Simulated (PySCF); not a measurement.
# C2H2O2 (glyoxal): levels of theory compared

Aim: a comparison of 6 runs (BLYP/aug-cc-pVDZ, CAM-B3LYP/aug-cc-pVDZ, M06-L/aug-cc-pVDZ, PBE0/aug-cc-pVDZ, revPBE/aug-cc-pVDZ, CCSD(T)/aug-cc-pVDZ) of C2H2O2 (glyoxal). 

The calculation is run with PySCF 2.14.0.

## (1) Starting point

C2H2O2 has 6 atoms, charge 0, and is taken as a singlet. As SMILES, `O=CC=O`. Geometry: relaxed at PBE0-D4/def2-TZVP. This is one conformer, not always the lowest.

Bond lengths: O1–C2 1.197 Å, C2–C3 1.519 Å, C3–O4 1.197 Å, C2–H5 1.108 Å, C3–H6 1.108 Å. Angles: O1–C2–C3 121.5°, C2–C3–O4 121.5°, O1–C2–H5 123.7°, C3–C2–H5 114.8°, C2–C3–H6 114.8°, O4–C3–H6 123.7°.

## (2) The energy at BLYP/aug-cc-pVDZ (run 1)

Contents of job.py:

```python
from pyscf import gto, dft

mol = gto.M(
    atom='''
O      2.152341    -0.556543    -2.372929
C      0.988705     0.623912    -0.832594
C     -0.989083    -0.623817     0.832216
O     -2.148562     0.555466     2.376576
H      1.250451     2.674586    -0.499474
H     -1.253833    -2.673622     0.496185
''',
    unit='bohr',
    basis='aug-cc-pvdz',
    spin=0,
    max_memory=1860,
    verbose=4,
)

myscf = dft.RKS(mol, xc='blyp')
myscf.conv_tol = 1e-10
myscf.grids.level = 5
myscf.kernel()
if not myscf.converged:
    myscf = myscf.newton().run(myscf.mo_coeff, myscf.mo_occ)

etot = myscf.e_tot
print('E = %.10f Eh' % etot)
```

Command:

```console
$ OMP_NUM_THREADS=1 python job.py
```

The program printed:

```text
PySCF version 2.14.0

[... 78 lines left out ...]
converged SCF energy = -227.812118603894
E = -227.8121186039 Eh
```

It took 20 s on 1 thread of Arm Neoverse V1, shared host; peak memory 0.57 GiB.

## (3) The energy at CAM-B3LYP/aug-cc-pVDZ (run 2)

Contents of run.py:

```python
from pyscf import gto, dft

system = gto.Mole()
system.atom = [
    ('O', (1.138970, -0.294510, -1.255700)),
    ('C', (0.523200, 0.330160, -0.440590)),
    ('C', (-0.523400, -0.330110, 0.440390)),
    ('O', (-1.136970, 0.293940, 1.257630)),
    ('H', (0.661710, 1.415330, -0.264310)),
    ('H', (-0.663500, -1.414820, 0.262570)),
]
system.verbose = 3
system.max_memory = 1860
system.spin = 0
system.basis = 'aug-cc-pvdz'
system.build()

myscf = dft.RKS(system)
myscf.xc = 'cam-b3lyp'
myscf.grids.level = 5
myscf.conv_tol = 1e-10
myscf.kernel()
if not myscf.converged:
    myscf = myscf.newton().run(myscf.mo_coeff, myscf.mo_occ)

e_final = myscf.e_tot
print(f'total energy: {e_final:.8f} hartree')
```

Command:

```console
$ OMP_NUM_THREADS=1 python run.py
```

The program printed:

```text
converged SCF energy = -227.7636673207
total energy: -227.76366732 hartree
```

Run time: 30 s. Hardware: 1 thread of Arm Neoverse V1, shared host; peak memory 0.57 GiB.

## (4) A single-point energy at M06-L/aug-cc-pVDZ (run 3)

Contents of job.py:

```python
from pyscf import gto, dft

molecule = gto.M(
    atom='''
O      2.152341    -0.556543    -2.372929
C      0.988705     0.623912    -0.832594
C     -0.989083    -0.623817     0.832216
O     -2.148562     0.555466     2.376576
H      1.250451     2.674586    -0.499474
H     -1.253833    -2.673622     0.496185
''',
    max_memory=1860,
    verbose=3,
    unit='bohr',
    basis='aug-cc-pvdz',
    charge=0,
    spin=0,
)

ks = dft.RKS(molecule)
ks.xc = 'm06-l'
ks.grids.level = 5
ks.conv_tol = 1e-10
ks.kernel()
if not ks.converged:
    ks = ks.newton().run(ks.mo_coeff, ks.mo_occ)

etot = ks.e_tot
print(f'total energy: {etot:.8f} hartree')
```

Command:

```console
$ OMP_NUM_THREADS=1 python job.py
```

The program printed:

```text
converged SCF energy = -227.827004495089
total energy: -227.82700450 hartree
```

Wall time 44 s (1 thread of Arm Neoverse V1, shared host); peak memory 0.61 GiB.

Runs 4 to 5 aren't shown in full; the table further down has their settings and results.

## (5) A single-point energy at CCSD(T)/aug-cc-pVDZ (run 6)

Contents of input.py:

```python
from pyscf import gto, cc

mol = gto.M(
    atom='''
O      2.152341    -0.556543    -2.372929
C      0.988705     0.623912    -0.832594
C     -0.989083    -0.623817     0.832216
O     -2.148562     0.555466     2.376576
H      1.250451     2.674586    -0.499474
H     -1.253833    -2.673622     0.496185
''',
    max_memory=1860,
    charge=0,
    unit='bohr',
    verbose=4,
    basis='aug-cc-pvdz',
)

mf = mol.RHF()
mf.conv_tol = 1e-10
mf.kernel()
if not mf.converged:
    mf = mf.newton().run(mf.mo_coeff, mf.mo_occ)

mycc = cc.CCSD(mf, frozen=4)
mycc.kernel()
e_t = mycc.ccsd_t()
etot = mycc.e_tot + e_t
print(f'total energy: {etot:.8f} hartree')
```

Command:

```console
$ OMP_NUM_THREADS=1 python input.py
```

The program printed:

```text
PySCF version 2.14.0

[... 62 lines left out ...]
converged SCF energy = -226.627183083474
[... 12 lines left out ...]
Init t2, MP2 energy = -227.271386734158  E_corr(MP2) -0.644203650684264
[... 12 lines left out ...]
CCSD converged
[... 2 lines left out ...]
total energy: -227.31423820 hartree
```

Run time: 83 s. Hardware: 1 thread of Arm Neoverse V1, shared host; peak memory 0.88 GiB.

## (6) The series

| run | level | integration grid | frozen core orbitals | energy (Eh) | dipole moment (D) of the reference | HOMO energy (eV) | LUMO energy (eV) | wall time |
| --- | --- | --- | --- | --- | --- | --- | --- | --- |
| 1 | BLYP/aug-cc-pVDZ | 5 | – | -227.812119 | 0.01 | -6.23 | -4.19 | 20 s |
| 2 | CAM-B3LYP/aug-cc-pVDZ | 5 | – | -227.763667 | 0.01 | -9.35 | -1.96 | 30 s |
| 3 | M06-L/aug-cc-pVDZ | 5 | – | -227.827004 | 0.01 | -6.51 | -3.98 | 44 s |
| 4 | PBE0/aug-cc-pVDZ | 5 | – | -227.603077 | 0.01 | -7.86 | -3.17 | 19 s |
| 5 | revPBE/aug-cc-pVDZ | 5 | – | -227.796648 | 0.01 | -6.21 | -4.21 | 18 s |
| 6 | CCSD(T)/aug-cc-pVDZ | – | 4 | -227.314238 | 0.01 | -11.92 | 0.98 | 83 s |

## (7) What came out

| quantity | value |
| --- | --- |
| run 6: total energy | -227.31424 Eh |
| run 6: dipole moment (Hartree–Fock density) | 0.01 D |
| run 6: HOMO energy (Hartree–Fock orbitals) | -11.92 eV |
| run 6: LUMO energy (Hartree–Fock orbitals) | 0.98 eV |
| run 6: HOMO–LUMO gap (Hartree–Fock orbitals) | 12.90 eV |
| run 6: correlation energy (4 core orbitals frozen) | -687.1 mEh |
| run 6: (T) correction | -25.50 mEh |
| run 6: T1 diagnostic | 0.017 |

**Reading.** Over runs 1, 2, 3, 4, 5 the HOMO–LUMO gap runs from 2.00 eV (revPBE/aug-cc-pVDZ) to 7.40 eV (CAM-B3LYP/aug-cc-pVDZ). Totals of different functionals can't be ranked against each other. All runs together took 3.6 min, the longest 83 s.
